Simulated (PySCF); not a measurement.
Two-dimensional NMR puzzle

Compound of formula C₃H₃F₃. Correlations simulated from computed shifts and couplings:

HSQC (one-bond C–H):
```
  δH     δC  1J(C,H) (Hz)
7.37  165.4           209
6.71  118.2           190
5.65  113.9           169
```

COSY cross peaks (|J| ≥ 2 Hz):
```
  δH    δH  abs. J (Hz)  bonds
7.37  6.71          2.1      4
7.37  5.65         12.4      3
6.71  5.65          2.1      3
```

HMBC (two and three bonds, |J| ≥ 2.5 Hz):
```
  δH          δC [abs. J in Hz]
7.37  118.2 [2.7], 113.9 [12.6]
6.71   165.4 [4.8], 113.9 [4.4]
5.65   165.4 [7.6], 118.2 [5.3]
```

No relativistic terms, one conformer, rapidly exchanging positions averaged, isolated molecule. σ from GIAO-PBE0/pcSseg-1; GFN2-xTB geometry; J couplings at B3LYP/pcJ-1; PySCF 2.14.

References, each an isolated molecule treated in the same way: 1H (31.72 ppm) and 13C (186.93 ppm) vs TMS.

Exchangeable hydrogens are left out of these lists, and C,H couplings along chains are those of one rotamer, so weak HMBC peaks may be missing or extra.

Question: Assemble the structure.

Answer: SMILES F/C=C/C(F)F.

Numbering as in the mapped SMILES `[F:1]/[CH:2]=[CH:3]/[CH:4]([F:5])[F:6]` (H(Xn): hydrogen on atom n).

δC 165.4 is C2, an alkene CH (δH 7.37). δC 118.2 is C4, an allylic sp3 CH bonded to 2 F (δH 6.71). δC 113.9 is C3, an alkene CH (δH 5.65). COSY links 7.37–6.71, 7.37–5.65, 6.71–5.65.

The data come from this structure; uniqueness wasn't tested.

Common functionals overestimate the size of one-bond C–F couplings by tens of Hz; these are unscaled. Unscaled 3J(H,H) at this level run about 10 % above measured values. Shifts are as computed. Against solution values, carbons near 30 ppm lie about +3 ppm off and those near 130 ppm about +5 ppm. Of 1211 compounds with measured shifts, 218 miss one by over three times the rms of a fit or turn the order of signals round; such compounds aren't used in these exercises. Couplings across =CH–CH2 type bonds come from one rotamer and its mirror image, and can be 1–2 Hz further off. Only one conformer was computed, so three-bond couplings in flexible chains and rings are approximate.

Wall time of the runs with 9 atoms in the input: PBE0/pcSseg-1 NMR shielding, 13 s; B3LYP/pcJ-1 indirect spin-spin coupling, 62 s. They ran on one thread (processor not recorded). Each time covers all that its run computed.
